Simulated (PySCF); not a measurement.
**UCCSD(T)/cc-pVTZ run of SiH3 (silyl radical)**

What is the vertical ionisation energy of SiH3 (silyl radical) at UCCSD(T)/cc-pVTZ? 

Program for the calculation: PySCF 2.14.0.

**1. The molecule**

The species is SiH3 (4 atoms), meant as a doublet with charge 0. SMILES: `[SiH3]`. Geometry: relaxed at PBE0-D4/def2-TZVP.

Bond lengths: Si1–H2 1.486 Å, Si1–H3 1.486 Å, Si1–H4 1.486 Å. Angles: H2–Si1–H3 111.2°, H2–Si1–H4 111.2°, H3–Si1–H4 111.2°.

**2. The energy at UCCSD(T)/cc-pVTZ**

Input file job.py:

```python
from pyscf import gto, cc

mol = gto.M(
    atom='''
Si     0.293780    -0.026900    -0.164030
H      0.559150     0.665300     1.123900
H     -0.224040    -1.401650     0.060130
H     -0.628890     0.763250    -1.019990
''',
    charge=0,
    spin=1,
    verbose=3,
    max_memory=1860,
    basis='cc-pvtz',
)

myscf = mol.UHF()
myscf.conv_tol = 1e-10
myscf.kernel()
if not myscf.converged:
    myscf = myscf.newton().run(myscf.mo_coeff, myscf.mo_occ)

mycc = cc.CCSD(myscf, frozen=5)
mycc.kernel()
e_t = mycc.ccsd_t()
etot = mycc.e_tot + e_t
print('E = %.10f Eh' % etot)
```

Run with:

```
$ OMP_NUM_THREADS=1 python job.py
```

The program printed:

```text
converged SCF energy = -290.64029174616  <S^2> = 0.7550189  2S+1 = 2.0050126
E(UCCSD) = -290.7829985503016  E_corr = -0.1427068041411619
UCCSD(T) correction = -0.00350866480662336
E = -290.7865072151 Eh
```

Wall time 17 s (1 thread of Arm Neoverse V1, shared host); peak memory 1.3 GiB.

**3. The singlet cation at the same level**

Input file calc.py:

```python
from pyscf import gto, cc

mol = gto.M(
    atom=[
    ('Si', (0.293780, -0.026900, -0.164030)),
    ('H', (0.559150, 0.665300, 1.123900)),
    ('H', (-0.224040, -1.401650, 0.060130)),
    ('H', (-0.628890, 0.763250, -1.019990)),
],
    max_memory=1860,
    charge=1,
    verbose=4,
    basis='cc-pvtz',
)

hf = mol.RHF()
hf.conv_tol = 1e-10
hf.kernel()
if not hf.converged:
    hf = hf.newton().run(hf.mo_coeff, hf.mo_occ)

mycc = cc.CCSD(hf, frozen=5)
mycc.kernel()
e_t = mycc.ccsd_t()
e_tot = mycc.e_tot + e_t
print('E = %.10f Eh' % e_tot)
```

Run with:

```
$ OMP_NUM_THREADS=1 python calc.py
```

The program printed:

```text
PySCF version 2.14.0

[INPUT] num. atoms = 4
[INPUT] num. electrons = 16
[INPUT] charge = 1
[INPUT] spin (= nelec alpha-beta = 2S) = 0
[INPUT] symmetry False subgroup None
[INPUT] Mole.unit = angstrom
[INPUT] Symbol           X                Y                Z      unit          X                Y                Z       unit  Magmom
[INPUT]  1 Si     0.293780000000  -0.026900000000  -0.164030000000 AA    0.555163740875  -0.050833632751  -0.309971776212 Bohr   0.0
[INPUT]  2 H      0.559150000000   0.665300000000   1.123900000000 AA    1.056640362551   1.257234790673   2.123863191399 Bohr   0.0
[INPUT]  3 H     -0.224040000000  -1.401650000000   0.060130000000 AA   -0.423374240948  -2.648734622497   0.113629231870 Bohr   0.0
[INPUT]  4 H     -0.628890000000   0.763250000000  -1.019990000000 AA   -1.188429862478   1.442333464574  -1.927501749795 Bohr   0.0

nuclear repulsion = 15.6032960131085
number of shells = 27
number of NR pGTOs = 107
number of NR cGTOs = 76
basis = cc-pvtz
ecp = {}

******** <class 'pyscf.scf.hf.RHF'> ********
method = RHF
initial guess = minao
damping factor = 0
level_shift factor = 0
DIIS = <class 'pyscf.scf.diis.CDIIS'>
diis_start_cycle = 1
diis_space = 8
diis_damp = 0
SCF conv_tol = 1e-10
SCF conv_tol_grad = None
SCF max_cycles = 50
direct_scf = True
direct_scf_tol = 1e-13
Set gradient conv threshold to 1e-05
Initial guess from minao.
init E= -290.276585810245
  HOMO = -0.40101236829331  LUMO = -0.121513820042273  gap/eV = 7.60554
cycle= 1 E= -290.284500140476  delta_E= -0.00791  |g|= 0.304  |ddm|= 1.09
  HOMO = -0.792718795301004  LUMO = -0.338328443649072  gap/eV = 12.36459
cycle= 2 E= -290.328831751035  delta_E= -0.0443  |g|= 0.0684  |ddm|= 0.353
  HOMO = -0.760187284142125  LUMO = -0.285863558501093  gap/eV = 12.90701
cycle= 3 E= -290.330242177099  delta_E= -0.00141  |g|= 0.0164  |ddm|= 0.0672
  HOMO = -0.757695887195082  LUMO = -0.282422531924112  gap/eV = 12.93285
cycle= 4 E= -290.330360252663  delta_E= -0.000118  |g|= 0.00277  |ddm|= 0.0204
  HOMO = -0.75821120027416  LUMO = -0.283181721641482  gap/eV = 12.92621
cycle= 5 E= -290.330365287326  delta_E= -5.03e-06  |g|= 0.000412  |ddm|= 0.00399
  HOMO = -0.758311666230983  LUMO = -0.283252305042809  gap/eV = 12.92702
cycle= 6 E= -290.33036541131  delta_E= -1.24e-07  |g|= 5.85e-05  |ddm|= 0.000555
  HOMO = -0.75831141544736  LUMO = -0.283257899634608  gap/eV = 12.92686
cycle= 7 E= -290.330365413983  delta_E= -2.67e-09  |g|= 6.68e-06  |ddm|= 0.000115
  HOMO = -0.758311357630457  LUMO = -0.283257839610694  gap/eV = 12.92686
cycle= 8 E= -290.33036541402  delta_E= -3.69e-11  |g|= 6.42e-07  |ddm|= 1.28e-05
  HOMO = -0.758311178202715  LUMO = -0.2832577929119  gap/eV = 12.92686
Extra cycle  E= -290.330365414019  delta_E= 1.02e-12  |g|= 1.84e-07  |ddm|= 8.86e-07
converged SCF energy = -290.330365414019

******** <class 'pyscf.cc.ccsd.CCSD'> ********
CC2 = 0
CCSD nocc = 3, nmo = 71
frozen orbitals 5
max_cycle = 50
direct = 0
conv_tol = 1e-07
conv_tol_normt = 1e-05
diis_space = 6
diis_start_cycle = 0
diis_start_energy_diff = 1e+09
Init t2, MP2 energy = -290.435658030257  E_corr(MP2) -0.105292616237927
Init E_corr(CCSD) = -0.105292616237945
cycle = 1  E_corr(CCSD) = -0.122954805425268  dE = -0.0176621892  norm(t1,t2) = 0.0386798
cycle = 2  E_corr(CCSD) = -0.127943296267532  dE = -0.00498849084  norm(t1,t2) = 0.0151177
cycle = 3  E_corr(CCSD) = -0.130666500617643  dE = -0.00272320435  norm(t1,t2) = 0.00666924
cycle = 4  E_corr(CCSD) = -0.130642303312048  dE = 2.41973056e-05  norm(t1,t2) = 0.00118296
cycle = 5  E_corr(CCSD) = -0.130587731315287  dE = 5.45719968e-05  norm(t1,t2) = 0.000339554
cycle = 6  E_corr(CCSD) = -0.130595035423984  dE = -7.3041087e-06  norm(t1,t2) = 0.000100741
cycle = 7  E_corr(CCSD) = -0.130594860630611  dE = 1.74793373e-07  norm(t1,t2) = 2.2514e-05
cycle = 8  E_corr(CCSD) = -0.130594888338694  dE = -2.77080831e-08  norm(t1,t2) = 6.10205e-06
CCSD converged
E(CCSD) = -290.4609603023577  E_corr = -0.1305948883386944
CCSD(T) correction = -0.00249186859350589
E = -290.4634521710 Eh
```

Run time: 4.5 s. Hardware: 1 thread of Arm Neoverse V1, shared host; peak memory 0.26 GiB.

**4. Results**

Level: UCCSD(T)/cc-pVTZ, 5 core orbitals frozen.

```
                                                                quantity          value
                                              doublet SiH3: total energy  -290.78651 Eh
                      doublet SiH3: dipole moment (Hartree–Fock density)         0.04 D
doublet SiH3: HOMO energy (Hartree–Fock orbitals) (highest over α and β)       -9.18 eV
 doublet SiH3: LUMO energy (Hartree–Fock orbitals) (lowest over α and β)        1.24 eV
               doublet SiH3: correlation energy (5 core orbitals frozen)     -146.2 mEh
                                            doublet SiH3: (T) correction      -3.51 mEh
                         doublet SiH3: ⟨S²⟩ of the reference determinant          0.755
                                             doublet SiH3: T1 diagnostic          0.014
                                            singlet cation: total energy  -290.46345 Eh
                     singlet cation: HOMO energy (Hartree–Fock orbitals)      -20.63 eV
                     singlet cation: LUMO energy (Hartree–Fock orbitals)       -7.71 eV
                   singlet cation: HOMO–LUMO gap (Hartree–Fock orbitals)       12.93 eV
             singlet cation: correlation energy (5 core orbitals frozen)     -133.1 mEh
                                          singlet cation: (T) correction      -2.49 mEh
                                           singlet cation: T1 diagnostic          0.011
                      vertical ionisation energy (to the singlet cation)       8.791 eV
```

What this shows: Removing an electron at fixed nuclei costs 8.79 eV (203 kcal/mol). Mulliken charges (doublet SiH3) of the mean-field density run from -0.04 on H2 to +0.11 on Si1; they depend strongly on the basis. The triples (doublet SiH3) make up 2.4 % of the correlation energy. The triples (singlet cation) make up 1.9 % of the correlation energy.
